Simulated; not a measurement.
# Nudged elastic band run: C$_{3}$H$_{5}$O

Input file:

```yaml
crystal:
  periodic: [false, false, false]
  atoms:
    - { symbol: C, position_ang: [-0.24993, -1.367888, 1.081141] }
    - { symbol: C, position_ang: [-1.044825, -1.719522, 1.922792] }
    - { symbol: O, position_ang: [1.359588, 0.218265, -1.132573] }
    - { symbol: C, position_ang: [0.515478, 1.272416, -1.166053] }
    - { symbol: H, position_ang: [0.451457, -1.040077, 0.32447] }
    - { symbol: H, position_ang: [-1.746846, -2.03782, 2.671763] }
    - { symbol: H, position_ang: [-0.129508, 1.3689, -0.268845] }
    - { symbol: H, position_ang: [1.018763, 2.229811, -1.410465] }
    - { symbol: H, position_ang: [-0.174278, 1.075815, -2.022229] }
magnetization:
  spin_polarized: true
  initial_magnetization: 1
basis:
  gaussian: { orbitals: def2-SVP }
hamiltonian:
  xc: pbe0
  dispersion: d4
neb:
  order_check: false
  images: 7
  f_tol: 0.03
  max_iterations: 60
  final_atoms:
    - { symbol: C, position_ang: [-0.52816597, -0.50667986, 0.64732458] }
    - { symbol: C, position_ang: [-0.62302784, -1.57284782, 1.41962182] }
    - { symbol: O, position_ang: [0.6317032, -0.03654214, 0.13010394] }
    - { symbol: C, position_ang: [0.50027069, 0.90055912, -0.90557116] }
    - { symbol: H, position_ang: [-1.42838447, 0.07941806, 0.40034077] }
    - { symbol: H, position_ang: [0.00029351, -2.34221922, 1.86855252] }
    - { symbol: H, position_ang: [-0.1369993, 1.75407782, -0.60771161] }
    - { symbol: H, position_ang: [1.50627687, 1.27743656, -1.13219974] }
    - { symbol: H, position_ang: [0.07793229, 0.44669748, -1.82046013] }
  initial_path:
    images:
      - { positions_ang: [[-0.24993, -1.367888, 1.081141], [-1.044825, -1.719522, 1.922792], [1.359588, 0.218265, -1.132573], [0.515478, 1.272416, -1.166053], [0.451457, -1.040077, 0.32447], [-1.746846, -2.03782, 2.671763], [-0.129508, 1.3689, -0.268845], [1.018763, 2.229811, -1.410465], [-0.174278, 1.075815, -2.022229]] }
      - { positions_ang: [[-0.13252459, -1.26173209, 1.10582432], [-1.00328434, -1.6521439, 1.74585954], [1.14507814, 0.08543215, -1.05332046], [0.44939516, 1.20361958, -1.11260278], [0.63298392, -0.93232472, 0.6084442], [-1.77016745, -1.98752683, 2.26261906], [0.11980721, 1.43763551, -0.27706764], [0.89252832, 1.98701234, -1.55637088], [-0.33391737, 1.11992794, -1.72338436]] }
      - { positions_ang: [[-0.01511917, -1.15557617, 1.13050765], [-0.96174367, -1.5847658, 1.56892709], [0.93056828, -0.04740071, -0.97406793], [0.38331231, 1.13482316, -1.05915255], [0.81451083, -0.82457243, 0.8924184], [-1.7934889, -1.93723365, 1.85347511], [0.36912241, 1.50637103, -0.28529029], [0.76629364, 1.74421369, -1.70227677], [-0.49355674, 1.16404089, -1.42453971]] }
      - { positions_ang: [[0.10228624, -1.04942026, 1.15519097], [-0.92020301, -1.5173877, 1.39199463], [0.71605842, -0.18023356, -0.89481539], [0.31722947, 1.06602674, -1.00570233], [0.99603775, -0.71682015, 1.1763926], [-1.81681035, -1.88694048, 1.44433117], [0.61843762, 1.57510654, -0.29351293], [0.64005896, 1.50141503, -1.84818265], [-0.65319611, 1.20815383, -1.12569507]] }
      - { positions_ang: [[0.21969166, -0.94326435, 1.17987429], [-0.87866235, -1.45000959, 1.21506217], [0.50154856, -0.31306642, -0.81556285], [0.25114662, 0.99723032, -0.9522521], [1.17756467, -0.60906786, 1.4603668], [-1.8401318, -1.8366473, 1.03518722], [0.86775283, 1.64384206, -0.30173557], [0.51382429, 1.25861638, -1.99408854], [-0.81283548, 1.25226678, -0.82685042]] }
      - { positions_ang: [[0.03272725, -0.83411823, 1.04673686], [-0.81475372, -1.48071915, 1.26620208], [0.53408722, -0.24393535, -0.57914615], [0.31342764, 0.97306252, -0.94058186], [0.52607738, -0.43694638, 1.19536029], [-1.38002547, -1.96304028, 1.24352855], [0.6165648, 1.671401, -0.37822958], [0.76193743, 1.26332142, -1.77861634], [-0.59014353, 1.05087446, -1.07525285]] }
      - { positions_ang: [[-0.15423716, -0.72497211, 0.91359944], [-0.75084509, -1.5114287, 1.317342], [0.56662588, -0.17480428, -0.34272946], [0.37570866, 0.94889472, -0.92891163], [-0.1254099, -0.2648249, 0.93035379], [-0.91991914, -2.08943326, 1.45186987], [0.36537677, 1.69895994, -0.45472359], [1.01005058, 1.26802647, -1.56314414], [-0.36745159, 0.84948213, -1.32365528]] }
      - { positions_ang: [[-0.34120157, -0.61582598, 0.78046201], [-0.68693646, -1.54213826, 1.36848191], [0.59916454, -0.10567321, -0.10631276], [0.43798967, 0.92472692, -0.91724139], [-0.77689718, -0.09270342, 0.66534728], [-0.45981281, -2.21582624, 1.66021119], [0.11418874, 1.72651888, -0.5312176], [1.25816373, 1.27273151, -1.34767194], [-0.14475965, 0.64808981, -1.5720577]] }
      - { positions_ang: [[-0.52816597, -0.50667986, 0.64732458], [-0.62302784, -1.57284782, 1.41962182], [0.6317032, -0.03654214, 0.13010394], [0.50027069, 0.90055912, -0.90557116], [-1.42838447, 0.07941806, 0.40034077], [0.00029351, -2.34221922, 1.86855252], [-0.1369993, 1.75407782, -0.60771161], [1.50627687, 1.27743656, -1.13219974], [0.07793229, 0.44669748, -1.82046013]] }
```

Run as:

```bash
$ dft run input.yaml --threads 2 --pin off --max-ram 3072MiB --backend cpu --events-out ev --progress --plain --runs-dir out
```

Output, in part (warnings, iteration lines, the closing report on the highest movable image, with atoms numbered from 0):

```
NEB end point (image 0): max|allowed force component| = 1.664e-2 eV/Å (the criterion of neb.relax_end_points is 1.000e-2)
NEB end point (image 8): max|allowed force component| = 2.261e-2 eV/Å (the criterion of neb.relax_end_points is 1.000e-2)
NEB iter   1: max|band force component| = 2.104e2 eV/Å  barrier→ = 52.4135 eV  barrier← = 53.6337 eV  Δτ_max = 0.1992 Å  (608 SCF iters)
NEB iter   2: max|band force component| = 4.809e1 eV/Å  barrier→ = 22.2705 eV  barrier← = 23.4907 eV  Δτ_max = 0.1994 Å  (363 SCF iters)
NEB iter   3: max|band force component| = 2.736e1 eV/Å  barrier→ = 6.9050 eV  barrier← = 8.1252 eV  Δτ_max = 0.1961 Å  (357 SCF iters)
NEB iter   4: max|band force component| = 1.856e1 eV/Å  barrier→ = 3.0635 eV  barrier← = 4.2837 eV  Δτ_max = 0.1975 Å  (391 SCF iters)
NEB iter   5: max|band force component| = 8.847e0 eV/Å  barrier→ = 0.3539 eV  barrier← = 1.5740 eV  Δτ_max = 0.1997 Å  (396 SCF iters)
NEB iter   6: max|band force component| = 6.234e0 eV/Å  barrier→ = 1.0050 eV  barrier← = 2.2252 eV  Δτ_max = 0.1025 Å  (380 SCF iters)
NEB iter   7: max|band force component| = 5.152e0 eV/Å  barrier→ = 0.3703 eV  barrier← = 1.5905 eV  Δτ_max = 0.1017 Å  (388 SCF iters)
NEB iter   8: max|band force component| = 9.611e-1 eV/Å  barrier→ = 0.2651 eV  barrier← = 1.4853 eV  Δτ_max = 0.1963 Å  (406 SCF iters)
NEB iter   9: max|band force component| = 8.857e-1 eV/Å  barrier→ = 0.3679 eV  barrier← = 1.5881 eV  Δτ_max = 0.2000 Å  (391 SCF iters)
NEB iter  10: max|band force component| = 7.979e0 eV/Å  barrier→ = 2.4939 eV  barrier← = 3.7140 eV  Δτ_max = 0.0986 Å  (375 SCF iters)
NEB iter  11: max|band force component| = 3.250e0 eV/Å  barrier→ = 0.7982 eV  barrier← = 2.0184 eV  Δτ_max = 0.1906 Å  (381 SCF iters)
NEB iter  12: max|band force component| = 1.278e0 eV/Å  barrier→ = 0.4766 eV  barrier← = 1.6968 eV  Δτ_max = 0.2000 Å  (425 SCF iters)
NEB iter  13: max|band force component| = 1.780e0 eV/Å  barrier→ = 0.6764 eV  barrier← = 1.8966 eV  Δτ_max = 0.1010 Å  (460 SCF iters)
NEB iter  14: max|band force component| = 1.235e0 eV/Å  barrier→ = 0.5065 eV  barrier← = 1.7267 eV  Δτ_max = 0.1006 Å  (412 SCF iters)
NEB iter  15: max|band force component| = 1.568e0 eV/Å  barrier→ = 0.3984 eV  barrier← = 1.6185 eV  Δτ_max = 0.0502 Å  (390 SCF iters)
NEB iter  16: max|band force component| = 5.520e-1 eV/Å  barrier→ = 0.3273 eV  barrier← = 1.5475 eV  CI = image 5  Δτ_max = 0.0977 Å  (393 SCF iters)
NEB iter  17: max|band force component| = 7.221e-1 eV/Å  barrier→ = 0.3924 eV  barrier← = 1.6126 eV  CI = image 5  Δτ_max = 0.0994 Å  (352 SCF iters)
NEB iter  18: max|band force component| = 8.077e-1 eV/Å  barrier→ = 0.3765 eV  barrier← = 1.5966 eV  CI = image 5  Δτ_max = 0.1992 Å  (366 SCF iters)
NEB iter  19: max|band force component| = 1.429e0 eV/Å  barrier→ = 0.5540 eV  barrier← = 1.7742 eV  CI = image 5  Δτ_max = 0.1004 Å  (428 SCF iters)
NEB iter  20: max|band force component| = 6.471e-1 eV/Å  barrier→ = 0.4155 eV  barrier← = 1.6357 eV  CI = image 5  Δτ_max = 0.1034 Å  (390 SCF iters)
NEB iter  21: max|band force component| = 3.034e-1 eV/Å  barrier→ = 0.3671 eV  barrier← = 1.5873 eV  CI = image 5  Δτ_max = 0.0464 Å  (325 SCF iters)
NEB iter  22: max|band force component| = 1.937e-1 eV/Å  barrier→ = 0.3616 eV  barrier← = 1.5818 eV  CI = image 5  Δτ_max = 0.0518 Å  (375 SCF iters)
NEB iter  23: max|band force component| = 1.074e-1 eV/Å  barrier→ = 0.3563 eV  barrier← = 1.5765 eV  CI = image 5  Δτ_max = 0.0438 Å  (327 SCF iters)
NEB iter  24: max|band force component| = 1.943e-1 eV/Å  barrier→ = 0.3476 eV  barrier← = 1.5678 eV  CI = image 5  Δτ_max = 0.0219 Å  (344 SCF iters)
NEB iter  25: max|band force component| = 1.823e-1 eV/Å  barrier→ = 0.3457 eV  barrier← = 1.5659 eV  CI = image 5  Δτ_max = 0.0219 Å  (368 SCF iters)
NEB iter  26: max|band force component| = 1.068e-1 eV/Å  barrier→ = 0.3493 eV  barrier← = 1.5695 eV  CI = image 5  Δτ_max = 0.0432 Å  (359 SCF iters)
NEB iter  27: max|band force component| = 6.715e-2 eV/Å  barrier→ = 0.3484 eV  barrier← = 1.5686 eV  CI = image 5  Δτ_max = 0.0438 Å  (383 SCF iters)
NEB iter  28: max|band force component| = 1.058e-1 eV/Å  barrier→ = 0.3475 eV  barrier← = 1.5677 eV  CI = image 5  Δτ_max = 0.0219 Å  (393 SCF iters)
NEB iter  29: max|band force component| = 4.103e-2 eV/Å  barrier→ = 0.3460 eV  barrier← = 1.5662 eV  CI = image 5  Δτ_max = 0.0439 Å  (332 SCF iters)
NEB iter  30: max|band force component| = 6.264e-2 eV/Å  barrier→ = 0.3434 eV  barrier← = 1.5636 eV  CI = image 5  Δτ_max = 0.0219 Å  (381 SCF iters)
NEB iter  31: max|band force component| = 5.866e-2 eV/Å  barrier→ = 0.3423 eV  barrier← = 1.5625 eV  CI = image 5  Δτ_max = 0.0439 Å  (332 SCF iters)
NEB iter  32: max|band force component| = 1.477e-1 eV/Å  barrier→ = 0.3397 eV  barrier← = 1.5599 eV  CI = image 5  Δτ_max = 0.0219 Å  (341 SCF iters)
NEB iter  33: max|band force component| = 6.047e-2 eV/Å  barrier→ = 0.3383 eV  barrier← = 1.5585 eV  CI = image 5  Δτ_max = 0.0439 Å  (333 SCF iters)
NEB iter  34: max|band force component| = 5.946e-2 eV/Å  barrier→ = 0.3354 eV  barrier← = 1.5556 eV  CI = image 5  Δτ_max = 0.0439 Å  (339 SCF iters)
NEB iter  35: max|band force component| = 1.139e-1 eV/Å  barrier→ = 0.3341 eV  barrier← = 1.5543 eV  CI = image 5  Δτ_max = 0.0219 Å  (379 SCF iters)
NEB iter  36: max|band force component| = 5.580e-2 eV/Å  barrier→ = 0.3319 eV  barrier← = 1.5521 eV  CI = image 5  Δτ_max = 0.0439 Å  (366 SCF iters)
NEB iter  37: max|band force component| = 5.654e-2 eV/Å  barrier→ = 0.3286 eV  barrier← = 1.5488 eV  CI = image 5  Δτ_max = 0.0439 Å  (369 SCF iters)
NEB iter  38: max|band force component| = 7.530e-2 eV/Å  barrier→ = 0.3253 eV  barrier← = 1.5455 eV  CI = image 5  Δτ_max = 0.0440 Å  (368 SCF iters)
NEB iter  39: max|band force component| = 9.995e-2 eV/Å  barrier→ = 0.3220 eV  barrier← = 1.5422 eV  CI = image 5  Δτ_max = 0.0439 Å  (379 SCF iters)
NEB iter  40: max|band force component| = 1.212e-1 eV/Å  barrier→ = 0.3187 eV  barrier← = 1.5389 eV  CI = image 5  Δτ_max = 0.0878 Å  (394 SCF iters)
NEB iter  41: max|band force component| = 1.554e-1 eV/Å  barrier→ = 0.3134 eV  barrier← = 1.5336 eV  CI = image 5  Δτ_max = 0.1739 Å  (394 SCF iters)
NEB iter  42: max|band force component| = 4.344e-1 eV/Å  barrier→ = 0.3499 eV  barrier← = 1.5701 eV  CI = image 5  Δτ_max = 0.0878 Å  (438 SCF iters)
NEB iter  43: max|band force component| = 5.467e-1 eV/Å  barrier→ = 0.3117 eV  barrier← = 1.5319 eV  CI = image 5  Δτ_max = 0.0439 Å  (400 SCF iters)
NEB iter  44: max|band force component| = 1.304e-1 eV/Å  barrier→ = 0.3107 eV  barrier← = 1.5309 eV  CI = image 5  Δτ_max = 0.0876 Å  (359 SCF iters)
NEB iter  45: max|band force component| = 1.218e-1 eV/Å  barrier→ = 0.3102 eV  barrier← = 1.5304 eV  CI = image 5  Δτ_max = 0.0877 Å  (344 SCF iters)
NEB iter  46: max|band force component| = 1.080e-1 eV/Å  barrier→ = 0.3100 eV  barrier← = 1.5302 eV  CI = image 5  Δτ_max = 0.0876 Å  (429 SCF iters)
NEB iter  47: max|band force component| = 1.437e-1 eV/Å  barrier→ = 0.3096 eV  barrier← = 1.5298 eV  CI = image 5  Δτ_max = 0.0253 Å  (363 SCF iters)
NEB iter  48: max|band force component| = 1.369e-1 eV/Å  barrier→ = 0.3100 eV  barrier← = 1.5301 eV  CI = image 5  Δτ_max = 0.0298 Å  (322 SCF iters)
NEB iter  49: max|band force component| = 1.150e-1 eV/Å  barrier→ = 0.3096 eV  barrier← = 1.5298 eV  CI = image 5  Δτ_max = 0.0107 Å  (352 SCF iters)
NEB iter  50: max|band force component| = 8.721e-2 eV/Å  barrier→ = 0.3096 eV  barrier← = 1.5298 eV  CI = image 5  Δτ_max = 0.0338 Å  (343 SCF iters)
NEB iter  51: max|band force component| = 4.531e-2 eV/Å  barrier→ = 0.3096 eV  barrier← = 1.5298 eV  CI = image 5  Δτ_max = 0.0438 Å  (300 SCF iters)
NEB iter  52: max|band force component| = 1.103e-1 eV/Å  barrier→ = 0.3096 eV  barrier← = 1.5298 eV  CI = image 5  Δτ_max = 0.0187 Å  (302 SCF iters)
NEB iter  53: max|band force component| = 5.588e-2 eV/Å  barrier→ = 0.3096 eV  barrier← = 1.5298 eV  CI = image 5  Δτ_max = 0.0117 Å  (294 SCF iters)
NEB iter  54: max|band force component| = 3.604e-2 eV/Å  barrier→ = 0.3096 eV  barrier← = 1.5298 eV  CI = image 5  Δτ_max = 0.0219 Å  (370 SCF iters)
NEB iter  55: max|band force component| = 1.092e-1 eV/Å  barrier→ = 0.3096 eV  barrier← = 1.5298 eV  CI = image 5  Δτ_max = 0.0110 Å  (334 SCF iters)
NEB iter  56: max|band force component| = 2.790e-2 eV/Å  barrier→ = 0.3096 eV  barrier← = 1.5298 eV  CI = image 5  Δτ_max = 0.0000 Å  (744 SCF iters)
Total energy: -5224.55098096 eV, -191.9987072225 hartree
Atom 0 at     0.385363    -1.032127     1.168605 Å, force    -0.001139    -0.002274     0.000526 eV/Å
Atom 1 at    -0.840425    -1.062467     1.206251 Å, force     0.000949     0.001125     0.001548 eV/Å
Atom 2 at     1.105877     0.225881    -0.255044 Å, force     0.002039    -0.001788     0.001434 eV/Å
Atom 3 at     0.144926     0.868840    -0.985135 Å, force    -0.002332     0.000855    -0.000466 eV/Å
Atom 4 at     1.409791    -1.253347     1.415081 Å, force     0.000442     0.001343    -0.000824 eV/Å
Atom 5 at    -1.911243    -0.994512     1.133626 Å, force    -0.000146    -0.000033    -0.001367 eV/Å
Atom 6 at    -0.497768     1.549612    -0.391198 Å, force    -0.000097     0.000155    -0.000088 eV/Å
Atom 7 at     0.700637     1.504434    -1.706300 Å, force     0.000202     0.000389    -0.000566 eV/Å
Atom 8 at    -0.497259     0.193587    -1.585885 Å, force     0.000083     0.000228    -0.000199 eV/Å
Dipole moment:    -0.279494     0.039382    -0.045114 e Å
```

It converged. The profile has 2 maxima (images 5, 7) with wells between them (image 6): this band takes more than one step, which may be the mechanism or a detour left from its start path. A structure lower than the last end lies on the path between it and the top, so the climb from that side starts below the end, which may itself be a saddle point or a shallow side well. Neighbouring images differ by up to 1.5 eV, so the band resolves the path poorly. A vibrational analysis at the climbing image gives one clearly imaginary mode, 446i cm⁻¹: a first-order saddle point.

Final band (atoms are numbered from 1 in the order of the input):

| image | path coordinate (Å) | energy (kJ/mol) | C1–O3 (Å) |
| --- | --- | --- | --- |
| 0 | 0.00 | 0.0 | 3.16 |
| 1 | 0.73 | 0.7 | 3.14 |
| 2 | 1.47 | 2.8 | 3.11 |
| 3 | 2.20 | 6.8 | 3.04 |
| 4 | 2.93 | 11.8 | 2.75 |
| 5 | 3.67 | 29.9 | 2.03 |
| 6 | 5.47 | -119.1 | 1.35 |
| 7 | 7.28 | -106.4 | 1.37 |
| 8 | 9.09 | -117.7 | 1.35 |

The run took 6.1 min on 2 threads of AMD EPYC 9R45 96-Core Processor (Zen 5), on a shared host, peak memory 0.23 GiB.
